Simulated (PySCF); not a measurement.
Which functional comes closest?

Molecule: SMILES P(C=C)C, C₃H₇P.

Mapped SMILES: `[CH2:1]=[CH:2][PH:3][CH3:4]`; H(Xn) means a hydrogen on atom n. Ha(C1) is cis to P3; Hb(C1) is trans to P3.

Geometry PBE0-D3(BJ)/def2-SVP throughout; GIAO in PySCF 2.14, gas phase, one conformer, non-relativistic; equivalent atoms averaged; basis pcSseg-2.

Reference values (measured; solution; Yu. Yu. Rusakov, I. L. Rusakova, Phys. Chem. Chem. Phys. 2023, supporting information (pecS-n basis sets for 31P)): δ(P3) = -80.5 ppm vs 85 % H3PO4. Computed shifts are taken against H3PO4, calculated as an isolated molecule at each level.

Q: How do the functionals HF, LDA, PBE, BLYP, BP86, OPBE, KT2, KT3, B97-D, B3LYP, PBE0, mPW1PW91 perform against the reference? Times are CPU seconds on 1 thread of an Intel Xeon 6975P-C, shared host; the GGAs took longer than the global hybrids here, which isn't the general rule, and the cause wasn't traced.

A: 
```csv
functional,kind,P3,abs. error P,core-s
HF,Hartree–Fock,-65.1,15.4,7.8
LDA,LDA,-75.6,4.9,17
PBE,GGA,-69.1,11.4,20
BLYP,GGA,-52.1,28.4,20
BP86,GGA,-67.1,13.4,20
OPBE,GGA,-79.4,1.1,21
KT2,GGA,-69.8,10.7,21
KT3,GGA,-62.6,17.9,20
B97-D,GGA,-56.2,24.3,21
B3LYP,global hybrid,-59.6,20.9,14
PBE0,global hybrid,-77.0,3.5,14
mPW1PW91,global hybrid,-74.9,5.6,14
```

For ³¹P the closest is OPBE (1.1 ppm) and the furthest BLYP (28.4 ppm). One molecule is a small sample, and vibrational and solvent effects are absent from the calculation.
